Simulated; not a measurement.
# How an unstable CrB structure lowers its energy

Method: DFT PBE, scalar-relativistic, plane waves, PAW.

The start was the caesium chloride type (Pm-3m, No. 221), relaxed within its symmetry. A cell of 8 atoms (4 times the primitive one) was then disturbed at random, relaxed without symmetry and relaxed once more on a fine mesh. The k mesh leaves about 4 meV/atom of noise in metals.

Before:

```
Cr B
1.0
     2.57118    0.00000    0.00000
     0.00000    2.57118    0.00000
     0.00000    0.00000    2.57118
Cr B
1 1
Direct
  0.00000 0.00000 0.00000
  0.50000 0.50000 0.50000
```

After:

```cif
data_structure
_symmetry_space_group_name_H-M 'Cmmm'
_symmetry_Int_Tables_number 65
_cell_length_a 4.7791
_cell_length_b 5.7263
_cell_length_c 2.4989
_cell_angle_alpha 90.000
_cell_angle_beta 90.000
_cell_angle_gamma 90.000
_cell_volume 68.39
loop_
_atom_site_label
_atom_site_type_symbol
_atom_site_symmetry_multiplicity
_atom_site_Wyckoff_symbol
_atom_site_fract_x
_atom_site_fract_y
_atom_site_fract_z
_atom_site_occupancy
Cr1 Cr 4 j 0.50000 0.29733 0.50000 1
B1 B 4 g 0.31409 0.00000 0.00000 1
```

Is this a distortion of the same structure or a reconstruction, and what lowers the energy?

A distortion: the Cr–B network is kept, and Pm-3m (No. 221) becomes Cmmm (No. 65). Each Cr has on average 5 Cr contacts in place of 6, shorter on average (2.57 → 2.44 Å); B–B bonds form, at 1.78 Å.

What does it gain?

151 meV/atom, with the volume going from 8.50 to 8.55 Å³/atom. Against the elements the energy goes from 0.13 to -0.02 eV/atom.

Cost: 4 runs of about 17 core-minutes in all, on Arm Neoverse V1 (shared hosts).